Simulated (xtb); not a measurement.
xtb input:

```bash
xtb mol.xyz --gfn 2 --sp --chrg 0 --uhf 1
```
mol.xyz:
```
2

S     -0.00000000    -0.00000000    -0.07925565
H      0.00000000     0.00000000     1.26809037
```

Predict the final energy.

-3.70276 Eh (GFN2-xTB).
